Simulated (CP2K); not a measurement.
# CH7NSi (SMILES C[SiH2]N) at GFN1-xTB, part 2 of 2

CP2K 2026.2. The steps go on from the part before.

## Step 3: The triplet

mol.inp reads:

```
&GLOBAL
 PROJECT mol
 RUN_TYPE ENERGY
 PRINT_LEVEL MEDIUM
&END GLOBAL

&FORCE_EVAL
 METHOD Quickstep
 &DFT
  CHARGE 0
  MULTIPLICITY 3
  UKS T
  &QS
   METHOD XTB
   EPS_DEFAULT 1.0E-10
   &XTB
    GFN_TYPE 1
    CHECK_ATOMIC_CHARGES F
   &END XTB
  &END QS
  &POISSON
   PERIODIC NONE
   POISSON_SOLVER ANALYTIC
  &END POISSON
  &SCF
   SCF_GUESS ATOMIC
   EPS_SCF 1.0E-06
   MAX_SCF 100
   &DIAGONALIZATION
    ALGORITHM STANDARD
   &END DIAGONALIZATION
   &MIXING
    METHOD BROYDEN_MIXING
    ALPHA 0.2
    NBUFFER 8
   &END MIXING
  &END SCF
  &PRINT
   &MOMENTS
    PERIODIC F
    REFERENCE COM
    MAX_MOMENT 1
   &END MOMENTS
   &MO ON
    ENERGIES T
    OCCUPATION_NUMBERS T
    NDIGITS 6
    &EACH
     QS_SCF 0
    &END EACH
    ADD_LAST NUMERIC
   &END MO
   &HIRSHFELD OFF
   &END HIRSHFELD
  &END PRINT
 &END DFT
 &SUBSYS
  &CELL
   ABC [angstrom] 20.1 19.1 19.2
   PERIODIC NONE
  &END CELL
  &COORD
   C      8.764300    10.285300     8.784750
   Si    10.129600     9.096400     9.258550
   N     11.406400     9.740700    10.214950
   H      8.006500     9.777900     8.180250
   H      9.155100    11.122600     8.200750
   H      8.270400    10.692500     9.670950
   H     10.746800     8.569200     8.010350
   H      9.529100     7.977400    10.035750
   H     12.093500    10.354600     9.809650
   H     11.264500     9.948300    11.189650
  &END COORD
 &END SUBSYS
&END FORCE_EVAL
```

Command:

```
$ OMP_NUM_THREADS=1 cp2k.psmp -i mol.inp > mol.out 2>&1
```

Output:

```text
CP2K| version string:                                       CP2K version 2026.2
 CP2K| Input file name                                                   mol.inp

 GLOBAL| Basis set file name                                           BASIS_SET
 GLOBAL| Potential file name                                           POTENTIAL
 GLOBAL| Coordinate file name                                      __STD_INPUT__
 GLOBAL| Method name                                                        CP2K
 GLOBAL| Project name                                                        mol
 GLOBAL| Run type                                                         ENERGY
 GLOBAL| FFT library                                                       FFTW3
 GLOBAL| Diagonalization library                                       ScaLAPACK
 GLOBAL| Global print level                                               MEDIUM
 GLOBAL| Total number of message passing processes                             1
 GLOBAL| Number of threads for this process                                    1
 GLOBAL| CPU model name                                                  UNKNOWN

 CELL| Volume [angstrom^3]:                                          7371.072000
 CELL| Vector a [angstrom]:      20.100     0.000     0.000   |a| =    20.100000
 CELL| Vector b [angstrom]:       0.000    19.100     0.000   |b| =    19.100000
 CELL| Vector c [angstrom]:       0.000     0.000    19.200   |c| =    19.200000
 CELL| Angle (b,c), alpha [degree]:                                    90.000000
 CELL| Angle (a,c), beta  [degree]:                                    90.000000
 CELL| Angle (a,b), gamma [degree]:                                    90.000000
 CELL| Numerically orthorhombic:                                             YES
 CELL| Periodicity                                                          NONE

 GENERATE|  Preliminary Number of Bonds generated:                             0
 GENERATE|  Achieved consistency in connectivity generation.

 xTB| Parameter file                                             xTB1_parameters
 xTB| Basis expansion STO-NG                                                   6
 xTB| Basis expansion STO-NG for Hydrogen                                      4
 xTB| Repulsive pair potential accuracy                               0.1000E-09
 xTB| Repulsive enhancement factor                                      0.000000
 xTB| Halogen interaction potential                                            T
 xTB| Halogen interaction potential cutoff radius                         20.000
 xTB| Nonbonded interactions                                                   F
 xTB| vdW potential type:                                              DFTD3(BJ)
 xTB| D3 Dispersion: Parameter                                         dftd3.dat
 xTB| Huckel constants ks kp kd                        1.850     2.250     2.000
 xTB| Huckel constants ksp k2sh                                  2.080     2.850
 xTB| Mataga-Nishimoto exponent                                            2.000
 xTB| Repulsion potential exponent                                         1.500
 xTB| Coordination number scaling kcn(s) kcn(p) kc     0.006    -0.003    -0.005
 xTB| Electronegativity scaling                                           -0.007
 xTB| Halogen potential scaling kxr kx2                          1.300     0.440
 xTB| SCC mixer:                                                       AUTO
 xTB| tblite accuracy:                                                 1.000E+00
 xTB| tblite SCC mixer damping:                                            0.400
 xTB| tblite SCC mixer iterations:                                           250
 xTB| tblite SCC mixer memory:                                               250
 xTB| tblite SCC mixer solver:                                         GVD
 xTB| tblite SCC mixer omega0:                                         1.000E-02
 xTB| tblite SCC mixer min weight:                                     1.000E+00
 xTB| tblite SCC mixer max weight:                                     1.000E+05
 xTB| tblite SCC mixer weight factor:                                  1.000E-02

 vdW POTENTIAL|                                                   Pair Potential
 vdW POTENTIAL|          DFT-D3 (Version 3.1)
 vdW POTENTIAL|          Potential Form: S. Grimme et al, JCP 132: 154104 (2010)
 vdW POTENTIAL|          BJ Damping: S. Grimme et al, JCC 32: 1456 (2011)
 vdW POTENTIAL|          Cutoff Radius [Bohr]:                             15.00
 vdW POTENTIAL|          s6 Scaling Factor:                               1.0000
 vdW POTENTIAL|          a1 Damping Factor:                               0.6300
 vdW POTENTIAL|          s8 Scaling Factor:                               2.4000
 vdW POTENTIAL|          a2 Damping Factor:                               5.0000
 vdW POTENTIAL|          Cutoff for CN calculation:                   0.1000E-05

 ATOMIC KIND INFORMATION

  1. Atomic kind: C                                     Number of atoms:       1

     Orbital Basis Set                                             Carbon_STO-6G

       Number of orbital shell sets:                                           2
       Number of orbital shells:                                               2
       Number of primitive Cartesian functions:                               12
       Number of Cartesian basis functions:                                    4
       Number of spherical basis functions:                                    4
       Norm type:                                                              2

[... 123 lines left out ...]
  Step     Update method      Time    Convergence         Total energy    Change
[... 82 lines left out ...]
  *** SCF run converged in    80 steps ***

  Core Hamiltonian energy:                                    -10.86732072161219
  Repulsive potential energy:                                   0.13080567729188
  Electronic energy:                                            0.00848631246817
  DFTB3 3rd order energy:                                       0.00003676359909
  Dispersion energy:                                           -0.00260115168232
  Correction for halogen bonding:                               0.00000000000000

  Total energy:                                               -10.73059311993537

 MULLIKEN POPULATION ANALYSIS

 # Atom  Element  Kind  Atomic population (alpha,beta)   Net charge  Spin moment
      1   C          1           2.203214     1.849025    -0.052239     0.354189
      2   Si         2           2.309161     1.573241     0.117598     0.735921
      3   N          3           2.881946     2.421346    -0.303292     0.460600
[... 6 lines of this table left out ...]
     10   H          4           0.481254     0.374384     0.144362     0.106870
 # Total charge and spin        11.000000     9.000000    -0.000000

 TB_DIPOLE| Dipole type                                             non-periodic
 TB_DIPOLE| Ref. Point [Bohr]      19.13072571      18.05825865      17.74316386
 TB_DIPOLE| Moment [a.u.]          -0.01544761       0.40372083       0.10875460
 TB_DIPOLE| Moment [Debye]         -0.03926390       1.02615590       0.27642660
 TB_DIPOLE| Derivative [a.u.]       0.00000000       0.00000000       0.00000000

 MO| ALPHA EIGENVALUES AND OCCUPATION NUMBERS
 MO|
 MO|  Index      Eigenvalue [a.u.]        Eigenvalue [eV]             Occupation
 MO|      1              -0.758356             -20.635916               1.000000
 MO|      2              -0.631118             -17.173605               1.000000
 MO|      3              -0.582540             -15.851727               1.000000
[... 7 lines of this table left out ...]
 MO|     11              -0.162865              -4.431779               1.000000
 MO| Sum:                                                              11.000000
 MO| E(Fermi):           -0.162865 a.u.         -4.431779 eV

 MO| BETA EIGENVALUES AND OCCUPATION NUMBERS
 MO|
 MO|  Index      Eigenvalue [a.u.]        Eigenvalue [eV]             Occupation
 MO|      1              -0.758356             -20.635916               1.000000
 MO|      2              -0.631118             -17.173605               1.000000
 MO|      3              -0.582540             -15.851727               1.000000
[... 5 lines of this table left out ...]
 MO|      9              -0.445759             -12.129708               1.000000
 MO| Sum:                                                               9.000000
 MO| E(Fermi):           -0.445759 a.u.        -12.129708 eV

 ENERGY| Total FORCE_EVAL ( QS ) energy [hartree]            -10.730593119935373

 MEMORY| Estimated peak process memory [MiB]                                 152

 -------------------------------------------------------------------------------
 ----                             MULTIGRID INFO                            ----
 -------------------------------------------------------------------------------
 total grid count     :          3422              cutoff [a.u.]            1.00

 -------------------------------------------------------------------------------
 -                                                                             -
 -                                T I M I N G                                  -
 -                                                                             -
 -------------------------------------------------------------------------------
 SUBROUTINE                       CALLS  ASD         SELF TIME        TOTAL TIME
                                MAXIMUM       AVERAGE  MAXIMUM  AVERAGE  MAXIMUM
 CP2K                                 1  1.0    0.005    0.005    0.171    0.171
 qs_energies                          1  2.0    0.000    0.000    0.112    0.112
 scf_env_do_scf                       1  3.0    0.000    0.000    0.109    0.109
 scf_env_do_scf_inner_loop           80  4.0    0.003    0.003    0.109    0.109
 qs_scf_new_mos                      80  5.0    0.001    0.001    0.086    0.086
 qs_init_subsys                       1  2.0    0.001    0.001    0.053    0.053
 calculate_dm_sparse                162  6.0    0.000    0.000    0.049    0.049
 cp_dbcsr_plus_fm_fm_t              162  7.0    0.001    0.001    0.049    0.049
 qs_dispersion_pairpot_init           1  3.0    0.047    0.047    0.047    0.047
 dbcsr_multiply_generic             162  8.0    0.003    0.003    0.039    0.039
 eigensolver                        161  6.0    0.005    0.005    0.023    0.023
 make_m2s                           324  9.0    0.001    0.001    0.016    0.016
 copy_dbcsr_to_fm                   162  6.0    0.001    0.001    0.015    0.015
 cp_fm_syevd                        161  7.0    0.014    0.014    0.015    0.015
 qs_ks_update_qs_env                 80  5.0    0.000    0.000    0.014    0.014
 -------------------------------------------------------------------------------

 -------------------------------------------------------------------------------
```

Wall time 0.36 s (1 thread of Arm Neoverse V2, shared host).

## Step 4: Outcome

This closing draws on all 2 parts.

Level: GFN1-xTB.

```
                                          quantity         value
                             singlet: total energy  -10.98864 Eh
singlet: dipole moment (from atomic charges alone)        1.26 D
                              singlet: HOMO energy     -11.18 eV
                              singlet: LUMO energy      -4.47 eV
                            singlet: HOMO–LUMO gap       6.71 eV
                        singlet: dispersion energy  -6.83 kJ/mol
                             triplet: total energy  -10.73059 Eh
triplet: dipole moment (from atomic charges alone)        1.06 D
       triplet: HOMO energy (highest over α and β)      -4.43 eV
                        triplet: dispersion energy  -6.83 kJ/mol
  vertical energy of the triplet above the singlet      7.022 eV
```

What this shows: The method runs without spin polarisation, so open shells lack the exchange term that lowers high spin: such gaps come out too high and can have the wrong sign. At this shape the triplet lies 7.02 eV (677 kJ/mol) above the singlet. The dipole (singlet) comes from point charges on the atoms alone, without atomic dipoles, so it is partial. The dipole (triplet) comes from point charges on the atoms alone, without atomic dipoles, so it is partial.
